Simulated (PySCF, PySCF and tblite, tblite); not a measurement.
# C4H9N: a scan of pyramidal angle, part 2 of 4

PySCF and tblite. Atoms count from 0.

## (11) Shieldings, coordinate held at 13.5: PBE0/pcSseg-1

What the job is given:

```
{"job": {"kind": "nmr", "xc": "PBE0", "basis": "pcSseg-1", "every": 1, "scf": {"conv": 0.001, "max_cycle": 60}, "pop": false}, "charge": 0, "multiplicity": 1}
C     -1.850761    -0.128273     0.071914
N     -0.448172    -0.044825    -0.164747
C      0.432241     1.090845    -0.133709
C      1.616323     0.111684    -0.073309
C      0.585888    -1.025769     0.021222
H     -2.076281    -0.986510     0.711422
H     -2.418067    -0.239581    -0.863001
H     -2.202801     0.774969     0.578520
H      0.328426     1.734782     0.753617
H      0.379864     1.723243    -1.028521
H      2.260890     0.222335     0.794294
H      2.219124     0.089468    -0.976419
H      0.566662    -1.542001     0.993758
H      0.634713    -1.782019    -0.772003
```

The log of the run:

```text
final grid: 104176 points
cycle   1  E = -212.2309722221  dE =  5.946e-01  |g| = 3.014e-01  |ddm| = 3.166e+00
cycle   2  E = -212.2228599094  dE =  8.112e-03  |g| = 3.700e-01  |ddm| = 7.406e-01
cycle   3  E = -212.2564079918  dE = -3.355e-02  |g| = 4.607e-02  |ddm| = 4.258e-01
cycle   4  E = -212.2567294949  dE = -3.215e-04  |g| = 2.133e-02  |ddm| = 4.142e-02
converged SCF energy = -212.2567294949

GIAO shielding tensors (ppm)
atom      isotropic    diamagn.    paramagn.     s11        s22        s33       span
  0 C      147.178     243.681     -96.503    123.549    127.564    190.421     66.872
  1 N      267.427     328.474     -61.047    170.880    291.439    339.962    169.082
  2 C      130.870     245.108    -114.238    109.469    114.810    168.331     58.861
  3 C      168.859     253.603     -84.744    161.896    164.712    179.969     18.072
  4 C      130.891     245.095    -114.204    109.519    114.836    168.318     58.799
  5 H       29.368      29.224       0.143     25.497     27.225     35.381      9.884
  6 H       28.677      28.539       0.138     22.978     26.914     36.138     13.160
  7 H       29.370      29.227       0.143     25.506     27.224     35.379      9.873
  8 H       28.101      30.320      -2.220     25.617     25.739     32.945      7.328
  9 H       27.793      29.951      -2.157     24.620     25.119     33.641      9.021
 10 H       29.596      30.382      -0.785     25.946     27.762     35.081      9.135
 11 H       29.472      30.452      -0.980     26.084     27.371     34.961      8.877
 12 H       28.099      30.313      -2.214     25.613     25.737     32.947      7.334
 13 H       27.791      29.942      -2.150     24.619     25.115     33.641      9.022
```

It took 6.4 s on 1 thread of AMD EPYC 7R43, shared host; peak memory 0.61 GiB.

In short: HOMO -5.25 eV, LUMO 1.55 eV; dipole 0.40 D.

The input is unsound on purpose (SCF threshold far too loose), so these values are not to be used.

## (12) Shieldings, coordinate held at -13.9: PBE0/pcSseg-1

What the job is given:

```
{"job": {"kind": "nmr", "xc": "PBE0", "basis": "pcSseg-1", "every": 1, "scf": {"conv": 0.001, "max_cycle": 60}, "pop": false}, "charge": 0, "multiplicity": 1}
C     -1.847957    -0.125622     0.092731
N     -0.433791    -0.017901     0.192537
C      0.432900     1.094171    -0.092697
C      1.615894     0.111027    -0.075228
C      0.586107    -1.023699     0.059830
H     -2.178400    -0.998790     0.657264
H     -2.216909    -0.227314    -0.945625
H     -2.302133     0.765689     0.528164
H      0.430771     1.868048     0.684216
H      0.270158     1.578132    -1.068705
H      2.269028     0.219943     0.785510
H      2.210358     0.088391    -0.984642
H      0.687186    -1.670723     0.939383
H      0.504894    -1.660120    -0.835514
```

The log of the run:

```text
final grid: 104176 points
cycle   1  E = -212.2330967095  dE =  5.915e-01  |g| = 3.010e-01  |ddm| = 3.162e+00
cycle   2  E = -212.2254294433  dE =  7.667e-03  |g| = 3.669e-01  |ddm| = 7.429e-01
cycle   3  E = -212.2584485190  dE = -3.302e-02  |g| = 4.736e-02  |ddm| = 4.259e-01
cycle   4  E = -212.2587926407  dE = -3.441e-04  |g| = 2.125e-02  |ddm| = 4.245e-02
converged SCF energy = -212.2587926407

GIAO shielding tensors (ppm)
atom      isotropic    diamagn.    paramagn.     s11        s22        s33       span
  0 C      148.369     243.783     -95.414    124.576    132.851    187.679     63.103
  1 N      260.973     327.894     -66.921    170.217    282.221    330.480    160.263
  2 C      132.354     245.288    -112.933    111.488    116.940    168.635     57.148
  3 C      168.996     253.558     -84.563    162.490    164.774    179.722     17.232
  4 C      132.383     245.268    -112.886    111.541    116.981    168.626     57.085
  5 H       29.282      29.068       0.214     24.854     27.201     35.792     10.938
  6 H       29.083      28.803       0.280     24.265     27.327     35.656     11.391
  7 H       29.286      29.075       0.212     24.864     27.204     35.791     10.927
  8 H       27.923      30.060      -2.137     24.682     25.312     33.776      9.094
  9 H       28.102      30.233      -2.131     25.279     26.027     33.000      7.721
 10 H       29.458      30.482      -1.024     26.093     27.265     35.014      8.921
 11 H       29.704      30.346      -0.642     25.941     27.862     35.309      9.368
 12 H       27.921      30.054      -2.133     24.679     25.307     33.777      9.098
 13 H       28.100      30.226      -2.126     25.274     26.025     33.000      7.726
```

Wall time 6.4 s (1 thread of AMD EPYC 7R43, shared host); peak memory 0.61 GiB.

This run: HOMO -5.30 eV, LUMO 1.55 eV; dipole 0.20 D.

The input is unsound on purpose (SCF threshold far too loose), so these values are not to be used.

## (13) Shieldings, coordinate held at -36.1: PBE0/pcSseg-1

What the job is given:

```
{"job": {"kind": "nmr", "xc": "PBE0", "basis": "pcSseg-1", "every": 1, "scf": {"conv": 0.001, "max_cycle": 60}, "pop": false}, "charge": 0, "multiplicity": 1}
C     -1.768877    -0.120311     0.084706
N     -0.414286     0.009754     0.545247
C      0.407860     1.082342    -0.019463
C      1.587499     0.107724    -0.108396
C      0.557738    -1.002727     0.126497
H     -2.209371    -1.009519     0.534988
H     -1.844697    -0.206576    -1.012947
H     -2.335024     0.753963     0.405080
H      0.517715     1.938602     0.648492
H      0.064203     1.430693    -1.002282
H      2.292401     0.216503     0.710882
H      2.121638     0.078720    -1.054664
H      0.779480    -1.734996     0.904804
H      0.277491    -1.528049    -0.796021
```

The log of the run:

```text
final grid: 104176 points
cycle   1  E = -212.2392505434  dE =  5.530e-01  |g| = 3.035e-01  |ddm| = 3.132e+00
cycle   2  E = -212.2362354379  dE =  3.015e-03  |g| = 3.387e-01  |ddm| = 7.098e-01
cycle   3  E = -212.2649346468  dE = -2.870e-02  |g| = 5.485e-02  |ddm| = 3.893e-01
cycle   4  E = -212.2654227585  dE = -4.881e-04  |g| = 2.113e-02  |ddm| = 4.570e-02
converged SCF energy = -212.2654227585

GIAO shielding tensors (ppm)
atom      isotropic    diamagn.    paramagn.     s11        s22        s33       span
  0 C      138.904     246.154    -107.250    106.245    126.782    183.684     77.439
  1 N      234.760     322.534     -87.774    178.814    246.454    279.014    100.200
  2 C      129.246     247.930    -118.684    104.810    111.305    171.623     66.812
  3 C      169.740     252.331     -82.591    159.609    168.094    181.516     21.907
  4 C      129.194     247.933    -118.740    104.653    111.326    171.603     66.950
  5 H       29.284      29.386      -0.102     24.835     26.967     36.050     11.214
  6 H       29.826      30.014      -0.187     26.425     28.446     34.608      8.183
  7 H       29.288      29.388      -0.099     24.853     26.965     36.046     11.193
  8 H       28.111      30.273      -2.162     25.075     25.266     33.993      8.918
  9 H       28.962      31.176      -2.214     26.156     28.011     32.719      6.563
 10 H       29.476      30.481      -1.005     26.312     27.144     34.972      8.661
 11 H       29.927      30.272      -0.345     25.718     28.142     35.921     10.204
 12 H       28.114      30.278      -2.164     25.073     25.275     33.993      8.920
 13 H       28.965      31.183      -2.218     26.159     28.021     32.716      6.557
```

Run time: 6.4 s. Hardware: 1 thread of AMD EPYC 7R43, shared host; peak memory 0.61 GiB.

In short: HOMO -5.99 eV, LUMO 1.58 eV; dipole 0.86 D.

The input is unsound on purpose (SCF threshold far too loose), so these values are not to be used.

## (14) Couplings, coordinate held at 42.2: B3LYP/pcJ-1+6-31G*

What the job is given:

```
{"job": {"kind": "j", "xc": "B3LYP", "basis": {"default": "6-31G*", "H": "pcJ-1", "N": "pcJ-1"}, "nuclei": ["H", "N"], "every": 1, "pop": false}, "charge": 0, "multiplicity": 1}
C     -1.742790    -0.120238     0.088355
N     -0.470902    -0.079370    -0.631518
C      0.393002     1.049777    -0.201314
C      1.581504     0.108703    -0.036800
C      0.539912    -1.004709    -0.058759
H     -1.783746    -0.953182     0.792866
H     -2.557569    -0.249239    -0.629317
H     -1.925214     0.805535     0.636752
H      0.078944     1.504444     0.743445
H      0.477428     1.829610    -0.961336
H      2.165660     0.213737     0.873763
H      2.240347     0.095870    -0.900430
H      0.284042    -1.363293     0.943330
H      0.741183    -1.862535    -0.704086
```

The log of the run:

```text
coarse grid: 10992 points
cycle   1  E = -212.5405402070  dE =  4.824e-01  |g| = 3.722e-01  |ddm| = 2.937e+00
cycle   2  E = -212.5291445626  dE =  1.140e-02  |g| = 4.360e-01  |ddm| = 8.719e-01
cycle   3  E = -212.5784789291  dE = -4.933e-02  |g| = 6.808e-02  |ddm| = 4.822e-01
cycle   4  E = -212.5791969742  dE = -7.180e-04  |g| = 2.968e-02  |ddm| = 5.979e-02
cycle   5  E = -212.5793653295  dE = -1.684e-04  |g| = 6.459e-03  |ddm| = 2.364e-02
cycle   6  E = -212.5793732584  dE = -7.929e-06  |g| = 1.486e-03  |ddm| = 6.748e-03
final grid: 104176 points
cycle   7  E = -212.5556213984  dE = -3.729e-05  |g| = 7.549e-03  |ddm| = 2.117e-02
cycle   8  E = -212.5556132227  dE =  8.176e-06  |g| = 9.500e-03  |ddm| = 1.445e-02
cycle   9  E = -212.5556358334  dE = -2.261e-05  |g| = 5.214e-04  |ddm| = 8.279e-03
cycle  10  E = -212.5556358765  dE = -4.316e-08  |g| = 2.775e-04  |ddm| = 6.546e-04
cycle  11  E = -212.5556358934  dE = -1.688e-08  |g| = 6.287e-05  |ddm| = 2.552e-04
cycle  12  E = -212.5556358941  dE = -6.875e-10  |g| = 2.237e-05  |ddm| = 5.676e-05
converged SCF energy = -212.5556358941

Indirect spin-spin couplings (Hz)
  i      j    bonds     total        FC       PSO       DSO        SD
  1 N    5 H    2      0.393     0.630    -0.271     0.070    -0.036
  1 N    6 H    2     -5.984    -6.022    -0.006     0.031     0.013
  1 N    7 H    2      0.378     0.615    -0.270     0.068    -0.036
  1 N    8 H    2      0.051     0.415    -0.391     0.079    -0.052
  1 N    9 H    2     -5.549    -5.442    -0.156     0.045     0.004
  1 N   10 H    3     -4.484    -4.617    -0.114     0.209     0.039
  1 N   11 H    3     -0.019    -0.017    -0.115     0.079     0.034
  1 N   12 H    2      0.053     0.417    -0.391     0.079    -0.052
  1 N   13 H    2     -5.538    -5.432    -0.155     0.045     0.003
  5 H    6 H    2    -13.784   -13.149     1.836    -2.472         -
  5 H    7 H    2    -14.345   -13.711     1.756    -2.390         -
  5 H    9 H    4     -0.803    -0.274     1.532    -2.060         -
  5 H   10 H    5     -0.400    -0.179     0.566    -0.786         -
  5 H   11 H    5     -0.270     0.135     1.186    -1.591         -
  5 H   12 H    4     -0.193    -0.947    -1.814     2.568         -
  5 H   13 H    4     -0.623    -0.466     0.348    -0.505         -
  6 H    7 H    2    -13.982   -13.346     1.838    -2.475         -
  6 H    8 H    4     -0.883    -0.475     1.071    -1.479         -
  6 H    9 H    4     -0.798    -0.534     0.818    -1.082         -
  6 H   10 H    5     -0.598    -0.192     1.217    -1.623         -
  6 H   11 H    5      0.359     0.663     1.121    -1.425         -
  6 H   12 H    4     -0.869    -0.471     1.042    -1.441         -
  6 H   13 H    4     -0.778    -0.522     0.786    -1.043         -
  7 H    8 H    4     -0.186    -0.924    -1.777     2.515         -
  7 H    9 H    4     -0.595    -0.450     0.319    -0.465         -
  7 H   10 H    5     -0.403    -0.176     0.588    -0.815         -
  7 H   11 H    5     -0.289     0.112     1.186    -1.587         -
  7 H   13 H    4     -0.807    -0.278     1.540    -2.069         -
  8 H    9 H    2     -8.567    -8.034     1.683    -2.216         -
  8 H   10 H    3      9.695     9.650     0.004     0.040         -
  8 H   11 H    3      9.050     9.934     1.739    -2.623         -
  8 H   12 H    4     -0.832    -0.751     0.014    -0.095         -
  8 H   13 H    4     -1.639    -0.875     1.721    -2.485         -
  9 H   10 H    3      2.206     2.887     1.347    -2.027         -
  9 H   11 H    3      9.552     9.560     0.072    -0.079         -
  9 H   12 H    4     -1.636    -0.872     1.721    -2.485         -
  9 H   13 H    4      1.187     1.717     1.366    -1.896         -
 10 H   11 H    2    -11.291   -10.773     2.069    -2.587         -
 10 H   12 H    3      9.702     9.656     0.002     0.044         -
 10 H   13 H    3      2.196     2.876     1.346    -2.027         -
 11 H   12 H    3      9.071     9.956     1.739    -2.624         -
 11 H   13 H    3      9.531     9.540     0.073    -0.082         -
 12 H   13 H    2     -8.536    -8.001     1.683    -2.217         -
```

It took 13 s on 1 thread of AMD EPYC 7R43, shared host; peak memory 0.76 GiB.

Key values: HOMO -6.04 eV, LUMO 1.47 eV; dipole 1.27 D.

## (15) Couplings, coordinate held at -0.2: B3LYP/pcJ-1+6-31G*

What the job is given:

```
{"job": {"kind": "j", "xc": "B3LYP", "basis": {"default": "6-31G*", "H": "pcJ-1", "N": "pcJ-1"}, "nuclei": ["H", "N"], "every": 1, "pop": false}, "charge": 0, "multiplicity": 1}
C     -1.859732    -0.127832     0.082197
N     -0.443859    -0.032448     0.013422
C      0.435728     1.093702    -0.114915
C      1.617919     0.110499    -0.073558
C      0.589444    -1.027563     0.040603
H     -2.140239    -0.994168     0.686140
H     -2.336263    -0.233260    -0.907728
H     -2.264128     0.769052     0.557813
H      0.387673     1.807353     0.720759
H      0.334855     1.654981    -1.055831
H      2.267178     0.220767     0.790447
H      2.217268     0.087418    -0.979246
H      0.635723    -1.611868     0.971401
H      0.580528    -1.728158    -0.807720
```

The log of the run:

```text
coarse grid: 10992 points
cycle   1  E = -212.5400706333  dE =  5.540e-01  |g| = 3.765e-01  |ddm| = 3.037e+00
cycle   2  E = -212.5159943748  dE =  2.408e-02  |g| = 5.023e-01  |ddm| = 9.466e-01
cycle   3  E = -212.5785138561  dE = -6.252e-02  |g| = 6.012e-02  |ddm| = 5.626e-01
cycle   4  E = -212.5790693712  dE = -5.555e-04  |g| = 2.864e-02  |ddm| = 5.779e-02
cycle   5  E = -212.5792334170  dE = -1.640e-04  |g| = 3.749e-03  |ddm| = 2.025e-02
cycle   6  E = -212.5792358820  dE = -2.465e-06  |g| = 1.341e-03  |ddm| = 4.174e-03
final grid: 104176 points
cycle   7  E = -212.5548900779  dE = -3.322e-05  |g| = 6.800e-03  |ddm| = 1.943e-02
cycle   8  E = -212.5548835968  dE =  6.481e-06  |g| = 8.416e-03  |ddm| = 1.444e-02
cycle   9  E = -212.5549020588  dE = -1.846e-05  |g| = 6.921e-04  |ddm| = 8.466e-03
cycle  10  E = -212.5549021378  dE = -7.902e-08  |g| = 2.765e-04  |ddm| = 6.546e-04
cycle  11  E = -212.5549021517  dE = -1.389e-08  |g| = 5.416e-05  |ddm| = 1.974e-04
cycle  12  E = -212.5549021523  dE = -5.938e-10  |g| = 1.487e-05  |ddm| = 5.657e-05
converged SCF energy = -212.5549021523

Indirect spin-spin couplings (Hz)
  i      j    bonds     total        FC       PSO       DSO        SD
  1 N    5 H    2      0.789     0.930    -0.152     0.029    -0.018
  1 N    6 H    2     -0.965    -0.931    -0.116     0.053     0.030
  1 N    7 H    2      0.787     0.929    -0.152     0.028    -0.018
  1 N    8 H    2     -0.639    -0.456    -0.247     0.056     0.008
  1 N    9 H    2     -0.413    -0.220    -0.259     0.059     0.008
  1 N   10 H    3     -2.370    -2.378    -0.170     0.146     0.032
  1 N   11 H    3     -2.678    -2.685    -0.176     0.151     0.033
  1 N   12 H    2     -0.641    -0.459    -0.247     0.056     0.008
  1 N   13 H    2     -0.418    -0.225    -0.259     0.059     0.008
  5 H    6 H    2    -11.128   -10.507     1.879    -2.500         -
  5 H    7 H    2    -15.924   -15.253     1.875    -2.546         -
  5 H    9 H    4     -0.560    -0.110     1.465    -1.915         -
  5 H   10 H    5     -0.196     0.076     0.856    -1.128         -
  5 H   11 H    5     -0.489    -0.129     1.137    -1.497         -
  5 H   12 H    4      0.737     0.579    -0.473     0.631         -
  5 H   13 H    4      0.405     0.509     0.272    -0.377         -
  6 H    7 H    2    -11.131   -10.511     1.878    -2.498         -
  6 H    8 H    4      1.541     1.908     1.127    -1.494         -
  6 H    9 H    4      2.125     2.172     0.098    -0.145         -
  6 H   10 H    5     -0.404    -0.007     1.199    -1.595         -
  6 H   11 H    5      0.248     0.491     0.714    -0.957         -
  6 H   12 H    4      1.546     1.913     1.129    -1.496         -
  6 H   13 H    4      2.131     2.180     0.103    -0.151         -
  7 H    8 H    4      0.736     0.575    -0.481     0.641         -
  7 H    9 H    4      0.411     0.514     0.269    -0.372         -
  7 H   10 H    5     -0.197     0.075     0.855    -1.127         -
  7 H   11 H    5     -0.488    -0.128     1.136    -1.497         -
  7 H   13 H    4     -0.550    -0.100     1.465    -1.915         -
  8 H    9 H    2     -4.263    -3.774     1.694    -2.183         -
  8 H   10 H    3      9.385     9.347    -0.007     0.046         -
  8 H   11 H    3      4.049     4.815     1.532    -2.297         -
  8 H   12 H    4     -1.461    -1.072     0.850    -1.239         -
  8 H   13 H    4      0.962     1.689     1.772    -2.500         -
  9 H   10 H    3      4.329     5.100     1.547    -2.317         -
  9 H   11 H    3      9.214     9.167    -0.023     0.071         -
  9 H   12 H    4      0.963     1.690     1.772    -2.500         -
  9 H   13 H    4     -1.303    -0.931     0.791    -1.162         -
 10 H   11 H    2    -11.686   -11.169     2.052    -2.568         -
 10 H   12 H    3      9.388     9.350    -0.008     0.046         -
 10 H   13 H    3      4.329     5.100     1.546    -2.317         -
 11 H   12 H    3      4.049     4.815     1.531    -2.297         -
 11 H   13 H    3      9.217     9.169    -0.024     0.071         -
 12 H   13 H    2     -4.276    -3.787     1.694    -2.183         -
```

Run time: 13 s. Hardware: 1 thread of AMD EPYC 7R43, shared host; peak memory 0.76 GiB.

In short: HOMO -4.96 eV, LUMO 1.40 eV; dipole 0.21 D.

[end of part 2 of 4]
